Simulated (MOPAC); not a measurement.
# NCO (nco radical): PM6-D3H4X

Aim: the vertical ionisation energy of NCO (nco radical) at PM6-D3H4X, from 2 runs. 

Program for the calculation: MOPAC 23.2.5.

9 further runs of the same task are left out: 1 that didn't finish, 8 set aside as unsound or not needed.

## Step 1: The molecule

The species is NCO (3 atoms), meant as a doublet with charge 0. SMILES: `[N]=C=O`. The shape was relaxed beforehand at PM6-D3H4X.

Bond lengths: N1–C2 1.243 Å, C2–O3 1.185 Å. Angles: N1–C2–O3 180.0°.

## Step 2: Vibrational wavenumbers at PM6-D3H4X

run.mop reads:

```
PM6-D3H4X DOUBLET FORCE THERMO UHF THREADS=1 AUX(PRECISION=6)
CNO charge 0

N      0.977301 1     0.431668 1     0.581584 1
C     -0.022097 1    -0.009194 1    -0.010802 1
O     -0.974905 1    -0.429463 1    -0.575513 1
```

Launch:

```
$ mopac run.mop
```

run.out:

```text
MOPAC v23.2.5
PM6-D3H4X CALCULATION RESULTS
[...]
           Empirical Formula: C N O  =     3 atoms
      MOLECULAR POINT GROUP   :   C*v
[...]
 DIPOLE           X         Y         Z       TOTAL
 POINT-CHG.     0.450    -0.000     0.000     0.450
 HYBRID         0.935    -0.000     0.000     0.935
 SUM            1.385    -0.000     0.000     1.385
          GRADIENT NORM =   0.13370
[...]
          ZERO POINT ENERGY       5.808 KCAL/MOL
[...]
 FREQUENCY           468.66         N 1 -- C 2         +50.3% ( 86.0%)      0.0%
[...]
 FREQUENCY          1337.10         N 1 -- C 2         +62.7% ( 69.0%)    100.0%
[...]
 FREQUENCY          1788.46         C 2 -- O 3         +54.8% ( 92.0%)    100.0%
[...]
   TEMP. (K)   PARTITION FUNCTION   H.O.F.    ENTHALPY  HEAT CAPACITY ENTROPY
                                   KCAL/MOL   CAL/MOLE    CAL/K/MOL  CAL/K/MOL
 298.00  VIB.     0.1248D+01                   318.2096     2.7950     1.5080
         ROT.     0.5409D+03                   592.1869     1.9872    14.4931
         INT.     0.6750D+03                   910.3964     4.7822    16.0012
         TRA.     0.2633D+27                  1480.4672     4.9680    37.1311
         TOT.                       36.977    2390.8636     9.7503    53.1323
 200.00  VIB.     0.1072D+01                    95.5663     1.6767     0.6168
         ROT.     0.3630D+03                   397.4409     1.9872    13.7007
[...]
           FORCE CONSTANT IN CARTESIAN COORDINATES (Millidynes/A)
    ATOM   CHEMICAL       X               Y               Z
   NUMBER   SYMBOL  FORCE CONSTANT  FORCE CONSTANT  FORCE CONSTANT
      1       N       10.962676        0.263721        0.263721
      2       C       16.126934        1.109417        1.109417
      3       O       13.000552        0.289923        0.289923
[...]
 * JOB ENDED NORMALLY *
[...]
```

Wall time 0.1 s (1 thread of Arm Neoverse V1, shared host).

## Step 3: The singlet cation: a single-point energy at PM6-D3H4X

input.mop reads:

```
PM6-D3H4X DISP CHARGE=1 1SCF AUX(PRECISION=6) T=10M THREADS=1
CNO energy

N 0.977301 1 0.431668 1 0.581584 1
C -0.022097 1 -0.009194 1 -0.010802 1
O -0.974905 1 -0.429463 1 -0.575513 1
```

Launch:

```
$ mopac input.mop
```

input.out, shortened:

```text
MOPAC v23.2.5
PM6-D3H4X CALCULATION RESULTS
[...]
           Empirical Formula: C N O  =     3 atoms
      MOLECULAR POINT GROUP   :   C*v
[...]
     SCF FIELD WAS ACHIEVED
[...]
                              SUM =        338.91599 KCAL/MOL = FINAL HEAT OF FORMATION
          TOTAL ENERGY            =       -577.47670 EV
          ELECTRONIC ENERGY       =      -1140.93789 EV
          CORE-CORE REPULSION     =        563.46119 EV
          COSMO AREA              =         69.05 SQUARE ANGSTROMS
          COSMO VOLUME            =         50.70 CUBIC ANGSTROMS
          IONIZATION POTENTIAL    =         19.116868 EV
          HOMO LUMO ENERGIES (EV) =        -19.117-12.735
          NO. OF FILLED LEVELS    =          7
          MOLECULAR WEIGHT        =         42.0171         POINT GROUP:  C*v
[...]
                             CARTESIAN COORDINATES
   1    N        0.977301000     0.431668000     0.581584000
   2    C       -0.022097000    -0.009194000    -0.010802000
   3    O       -0.974905000    -0.429463000    -0.575513000
           Empirical Formula: C N O  =     3 atoms
      MOLECULAR POINT GROUP   :   C*v
[...]
              NET ATOMIC CHARGES AND DIPOLE CONTRIBUTIONS
  ATOM NO.   TYPE          CHARGE      No. of ELECS.   s-Pop       p-Pop
    1          N           0.371585        4.6284     1.85654     2.77188
    2          C           0.304716        3.6953     1.12529     2.56999
    3          O           0.323698        5.6763     1.88261     3.79369
 DIPOLE           X         Y         Z       TOTAL
 POINT-CHG.     0.445     0.196     0.264     0.553
 HYBRID        -0.738    -0.325    -0.437     0.917
 SUM           -0.293    -0.129    -0.174     0.364
[...]
 * JOB ENDED NORMALLY *
[...]
```

Wall time 0.02 s (1 thread of Arm Neoverse V1, shared host).

## Step 4: Results

Level: PM6-D3H4X.

| quantity | value |
| --- | --- |
| run 2, PM6-D3H4X: heat of formation | 37.0 kcal/mol |
| singlet cation: total energy | -21.22188 Eh |
| singlet cation: HOMO energy | -19.12 eV |
| singlet cation: LUMO energy | -12.73 eV |
| singlet cation: HOMO–LUMO gap | 6.38 eV |
| singlet cation: dispersion energy | -0.01 kJ/mol |
| singlet cation: heat of formation | 338.9 kcal/mol |
| vertical ionisation energy (to the singlet cation) | 13.093 eV |

What this shows: Removing an electron at fixed nuclei costs 13.09 eV (302 kcal/mol). Only the singlet of the ionised species was computed; a triplet could lie lower.
